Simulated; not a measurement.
Steps of a relaxation of C5H8 (`C1C[C@H]2C[C@@H]12`) with RKS PBE-D4/def2-SVP.

```sh
$ dft run in.yaml --threads 4 --pin off --events-out ev --progress --plain --max-ram 10444MiB
```

```yaml
crystal:
  periodic: [false, false, false]
  atoms:
    - {symbol: C, position_ang: [-0.796310, 0.698890, -0.638330]}
    - {symbol: C, position_ang: [-0.913190, -0.792950, -0.259580]}
    - {symbol: C, position_ang: [0.184790, -0.596630, 0.777860]}
    - {symbol: C, position_ang: [1.417120, -0.085710, 0.099570]}
    - {symbol: C, position_ang: [0.298850, 0.859730, 0.408160]}
    - {symbol: H, position_ang: [-0.491130, 0.908360, -1.663760]}
    - {symbol: H, position_ang: [-1.696330, 1.266450, -0.412860]}
    - {symbol: H, position_ang: [-1.877630, -1.046960, 0.174530]}
    - {symbol: H, position_ang: [-0.680540, -1.505660, -1.050930]}
    - {symbol: H, position_ang: [0.207840, -1.071270, 1.745260]}
    - {symbol: H, position_ang: [2.303310, 0.000100, 0.711110]}
    - {symbol: H, position_ang: [1.616330, -0.361550, -0.926090]}
    - {symbol: H, position_ang: [0.426890, 1.727210, 1.035060]}
basis:
  gaussian: {orbitals: def2-SVP}
hamiltonian: {xc: pbe, dispersion: d4}
relax: {f_tol: 0.03, max_steps: 200}
```

Positions (Å) and forces (eV/Å) along the path, 5 of 5 steps:

```xyz
13
step=1 energy=-5302.9316 eV
C    -0.796    0.699   -0.638    0.143   -0.028    0.147
C    -0.913   -0.793   -0.260    0.148    0.074    0.123
C     0.185   -0.597    0.778   -0.081   -0.420   -0.302
C     1.417   -0.086    0.100   -0.222    0.089    0.283
C     0.299    0.860    0.408   -0.030    0.237   -0.464
H    -0.491    0.908   -1.664    0.136    0.211   -0.666
H    -1.696    1.266   -0.413   -0.563    0.336    0.122
H    -1.878   -1.047    0.175   -0.600   -0.151    0.245
H    -0.681   -1.506   -1.051    0.080   -0.521   -0.482
H     0.208   -1.071    1.745    0.084   -0.319    0.790
H     2.303    0.000    0.711    0.571    0.078    0.485
H     1.616   -0.362   -0.926    0.173   -0.223   -0.824
H     0.427    1.727    1.035    0.159    0.636    0.544
13
step=2 energy=-5303.0180 eV
C    -0.803    0.704   -0.646    0.074    0.030    0.001
C    -0.921   -0.800   -0.264    0.068   -0.036    0.019
C     0.190   -0.606    0.771   -0.063   -0.307    0.025
C     1.432   -0.085    0.105   -0.050    0.000   -0.014
C     0.305    0.864    0.398   -0.017    0.289   -0.125
H    -0.510    0.929   -1.688    0.018    0.065   -0.192
H    -1.715    1.274   -0.407   -0.149    0.094    0.042
H    -1.897   -1.048    0.183   -0.159   -0.039    0.076
H    -0.703   -1.532   -1.063    0.001   -0.151   -0.137
H     0.216   -1.080    1.758    0.031   -0.058    0.217
H     2.318    0.007    0.743    0.121    0.027    0.143
H     1.652   -0.366   -0.934    0.077   -0.061   -0.218
H     0.437    1.740    1.043    0.047    0.148    0.163
13
step=3 energy=-5303.0260 eV
C    -0.799    0.706   -0.654   -0.076    0.024    0.078
C    -0.918   -0.806   -0.271   -0.075    0.027    0.077
C     0.190   -0.613    0.774    0.040   -0.011   -0.163
C     1.432   -0.087    0.099    0.081    0.034    0.161
C     0.307    0.871    0.397    0.035   -0.073   -0.148
H    -0.522    0.940   -1.706    0.025    0.013    0.044
H    -1.714    1.275   -0.400   -0.035   -0.017   -0.034
H    -1.896   -1.046    0.189   -0.033    0.004   -0.039
H    -0.716   -1.548   -1.074    0.024    0.006    0.046
H     0.217   -1.071    1.776    0.014   -0.017   -0.039
H     2.312    0.010    0.753    0.024   -0.007   -0.021
H     1.670   -0.371   -0.946   -0.038    0.024    0.081
H     0.438    1.740    1.063    0.015   -0.006   -0.042
13
step=4 energy=-5303.0294 eV
C    -0.806    0.707   -0.652    0.015   -0.002    0.000
C    -0.924   -0.805   -0.269    0.015    0.000    0.000
C     0.193   -0.616    0.766   -0.001    0.000    0.010
C     1.439   -0.086    0.106   -0.042   -0.003   -0.023
C     0.310    0.870    0.389    0.000    0.005    0.009
H    -0.527    0.943   -1.702   -0.003   -0.006    0.003
H    -1.723    1.273   -0.399    0.018    0.001    0.000
H    -1.905   -1.043    0.188    0.017   -0.003    0.002
H    -0.722   -1.549   -1.070   -0.002    0.007    0.000
H     0.222   -1.079    1.765   -0.002    0.006   -0.004
H     2.317    0.013    0.765   -0.012    0.000   -0.004
H     1.684   -0.369   -0.935    0.002    0.002    0.007
H     0.443    1.742    1.049   -0.003   -0.006    0.000
13
step=5 energy=-5303.0296 eV
C    -0.805    0.707   -0.652   -0.001   -0.003    0.003
C    -0.923   -0.805   -0.268    0.000    0.004    0.001
C     0.193   -0.615    0.767    0.003   -0.006    0.001
C     1.437   -0.086    0.105   -0.007    0.001    0.000
C     0.309    0.870    0.390    0.003    0.005   -0.002
H    -0.525    0.942   -1.702    0.000   -0.001   -0.001
H    -1.721    1.275   -0.400    0.000    0.000   -0.001
H    -1.903   -1.044    0.189    0.000    0.000   -0.001
H    -0.720   -1.548   -1.070    0.000    0.000   -0.001
H     0.221   -1.079    1.766    0.000    0.001    0.000
H     2.315    0.012    0.762    0.000    0.000    0.000
H     1.680   -0.369   -0.936    0.002    0.000    0.000
H     0.442    1.742    1.050    0.000   -0.001    0.001
```

Run time 7 s (4 threads of an Arm Neoverse V1 on a shared host); peak host memory 0.15 GiB.
